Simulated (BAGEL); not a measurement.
# UHF/STO-3G (density fitting with qzvpp-jkfit) run of CH4BN− (SMILES [H]/N=C/[BH2-])

What is the vertical doublet–quartet gap of CH4BN− at UHF/STO-3G (density fitting with qzvpp-jkfit)? 

The results are computed with BAGEL 1.2.2.

### 1 The system as given

CH4BN−: 7 atoms, total charge -1, spin state doublet. As SMILES, `[H]/N=C/[BH2-]`. The shape is that of a GFN2-xTB optimisation.

Bond lengths: B1–C2 1.492 Å, C2–N3 1.338 Å, B1–H4 1.195 Å, B1–H5 1.208 Å, C2–H6 1.124 Å, N3–H7 1.032 Å. Angles: B1–C2–N3 126.5°, B1–C2–H6 116.6°, N3–C2–H6 116.9°, C2–B1–H4 123.7°, C2–B1–H5 119.3°, C2–N3–H7 111.7°, H4–B1–H5 117.0°.

### 2 The energy at UHF/STO-3G (density fitting with qzvpp-jkfit)

job.json

```json
{ "bagel": [

{
  "title": "molecule",
  "basis": "sto-3g",
  "df_basis": "qzvpp-jkfit",
  "angstrom": true,
  "geometry": [
    { "atom": "B", "xyz": [      -0.883400,       0.339750,      -0.602150 ] },
    { "atom": "C", "xyz": [       0.302150,       0.034770,       0.251580 ] },
    { "atom": "N", "xyz": [       0.909370,      -1.151110,       0.377660 ] },
    { "atom": "H", "xyz": [      -1.434550,      -0.471460,      -1.285810 ] },
    { "atom": "H", "xyz": [      -1.328490,       1.462600,      -0.617680 ] },
    { "atom": "H", "xyz": [       0.727020,       0.888520,       0.846320 ] },
    { "atom": "H", "xyz": [       1.707900,      -1.103070,       1.030090 ] }
  ]
},

{
  "title": "uhf",
  "charge": -1,
  "nopen": 1
},

{
  "title": "print",
  "file": "orbitals.molden",
  "orbitals": true
}

]}
```

Started as:

```
$ BAGEL_NUM_THREADS=1 BAGEL job.json > job.out
```

Output:

```text
* using 1 threads per process

  ===============================================================
  ===============================================================

  *** Geometry ***

  { "atom" : "B", "xyz" : [     -1.669384,      0.642034,     -1.137899 ] },
  { "atom" : "C", "xyz" : [      0.570981,      0.065706,      0.475417 ] },
  { "atom" : "N", "xyz" : [      1.718460,     -2.175283,      0.713674 ] },
  { "atom" : "H", "xyz" : [     -2.710907,     -0.890930,     -2.429829 ] },
  { "atom" : "H", "xyz" : [     -2.510482,      2.763913,     -1.167246 ] },
  { "atom" : "H", "xyz" : [      1.373869,      1.679059,      1.599313 ] },
  { "atom" : "H", "xyz" : [      3.227463,     -2.084500,      1.946588 ] },

  Number of auxiliary basis functions:      299

  Since a DF basis is specified, we compute 2- and 3-index integrals:
    o Being stored without compression. Storage requirement is 0.001 GB

  Number of basis functions:       19
  Number of electrons      :       22

    * METHOD: MOLECULE                             0.05

  *** Open-shell HF ***

  === Nuclear Repulsion ===
    56.8281010320

      * DIIS with orbital gradients will be used.

  === UHF iteration (sto-3g) ===
      0       -117.54927905          0.04443893           0.01
      1       -117.61637517          0.01641494           0.01
      2       -117.62831275          0.00691732           0.01
      3       -117.63243966          0.00348726           0.01
      4       -117.63669124          0.00267591           0.01
      5       -117.64069782          0.00100727           0.01
      6       -117.64117215          0.00040152           0.01
      7       -117.64119785          0.00016033           0.01
      8       -117.64120983          0.00012521           0.01
      9       -117.64121749          0.00003415           0.01
     10       -117.64121870          0.00000369           0.01
     11       -117.64121874          0.00000135           0.01
     12       -117.64121876          0.00000074           0.01
     13       -117.64121876          0.00000023           0.01
     14       -117.64121877          0.00000006           0.01
     15       -117.64121877          0.00000002           0.01
     16       -117.64121877          0.00000001           0.01
    * SCF iteration converged.

    * S^2 (UHF) is 0.9189

    * Permanent dipole moment:
           (   -1.111197,     0.111645,    -0.852411) a.u.

    * METHOD: UHF                                  0.14

    * METHOD: PRINT                                0.00

  ===============================================================
```

Wall time 0.36 s (1 thread of Arm Neoverse V2, shared host).

### 3 The quartet

input.json

```json
{ "bagel" : [

{
  "title" : "molecule",
  "basis" : "sto-3g",
  "df_basis" : "qzvpp-jkfit",
  "angstrom" : true,
  "geometry" : [
    { "atom" : "B", "xyz" : [      -0.883400,       0.339750,      -0.602150 ] },
    { "atom" : "C", "xyz" : [       0.302150,       0.034770,       0.251580 ] },
    { "atom" : "N", "xyz" : [       0.909370,      -1.151110,       0.377660 ] },
    { "atom" : "H", "xyz" : [      -1.434550,      -0.471460,      -1.285810 ] },
    { "atom" : "H", "xyz" : [      -1.328490,       1.462600,      -0.617680 ] },
    { "atom" : "H", "xyz" : [       0.727020,       0.888520,       0.846320 ] },
    { "atom" : "H", "xyz" : [       1.707900,      -1.103070,       1.030090 ] }
  ]
},

{ "title" : "uhf", "charge" : -1, "nopen" : 3 },

{ "title" : "print", "file" : "orbitals.molden", "orbitals" : true }

]}
```

Started as:

```
$ BAGEL_NUM_THREADS=1 BAGEL input.json > input.out
```

Output:

```text
* using 1 threads per process

  ===============================================================
  ===============================================================

  *** Geometry ***

  { "atom" : "B", "xyz" : [     -1.669384,      0.642034,     -1.137899 ] },
  { "atom" : "C", "xyz" : [      0.570981,      0.065706,      0.475417 ] },
  { "atom" : "N", "xyz" : [      1.718460,     -2.175283,      0.713674 ] },
  { "atom" : "H", "xyz" : [     -2.710907,     -0.890930,     -2.429829 ] },
  { "atom" : "H", "xyz" : [     -2.510482,      2.763913,     -1.167246 ] },
  { "atom" : "H", "xyz" : [      1.373869,      1.679059,      1.599313 ] },
  { "atom" : "H", "xyz" : [      3.227463,     -2.084500,      1.946588 ] },

  Number of auxiliary basis functions:      299

  Since a DF basis is specified, we compute 2- and 3-index integrals:
    o Being stored without compression. Storage requirement is 0.001 GB

  Number of basis functions:       19
  Number of electrons      :       22

    * METHOD: MOLECULE                             0.05

  *** Open-shell HF ***

  === Nuclear Repulsion ===
    56.8281010320

      * DIIS with orbital gradients will be used.

  === UHF iteration (sto-3g) ===
      0       -117.29969463          0.03725668           0.01
      1       -117.37042475          0.01201513           0.01
      2       -117.38477196          0.00826292           0.01
      3       -117.39438262          0.00632126           0.01
      4       -117.40262128          0.00275608           0.01
      5       -117.40378538          0.00069951           0.01
      6       -117.40391124          0.00029922           0.01
      7       -117.40393338          0.00015086           0.01
      8       -117.40393737          0.00008929           0.01
      9       -117.40393843          0.00005551           0.01
     10       -117.40393899          0.00005619           0.01
     11       -117.40393864          0.00005493           0.01
     12       -117.40393604          0.00004060           0.01
     13       -117.40393347          0.00001113           0.01
     14       -117.40393342          0.00000510           0.01
     15       -117.40393342          0.00000306           0.01
     16       -117.40393343          0.00000167           0.01
     17       -117.40393343          0.00000085           0.01
     18       -117.40393343          0.00000052           0.01
     19       -117.40393343          0.00000043           0.01
     20       -117.40393343          0.00000036           0.01
     21       -117.40393343          0.00000032           0.01
     22       -117.40393343          0.00000025           0.01
     23       -117.40393343          0.00000010           0.01
     24       -117.40393343          0.00000005           0.01
     25       -117.40393343          0.00000002           0.01
     26       -117.40393343          0.00000001           0.01
    * SCF iteration converged.

    * S^2 (UHF) is 3.7641

    * Permanent dipole moment:
           (   -1.953820,     0.939476,    -1.272931) a.u.

    * METHOD: UHF                                  0.20

    * METHOD: PRINT                                0.00

  ===============================================================
```

It took 0.42 s on 1 thread of Arm Neoverse V2, shared host.

### 4 What came out

Level: UHF/STO-3G (density fitting with qzvpp-jkfit).

```
                                        quantity          value
                           doublet: total energy  -117.64122 Eh
                                   doublet: ⟨S²⟩          0.919
                           quartet: total energy  -117.40393 Eh
                                   quartet: ⟨S²⟩          3.764
vertical energy of the quartet above the doublet       6.457 eV
```

In words: At this shape the quartet lies 6.46 eV (623 kJ/mol) above the doublet. For an anion a state so high probably lies above electron detachment. In a minimal basis such a difference can be off by several eV, whatever the method. ⟨S²⟩ (doublet) is 0.92 where a pure doublet has 0.75: the reference is spin-contaminated.
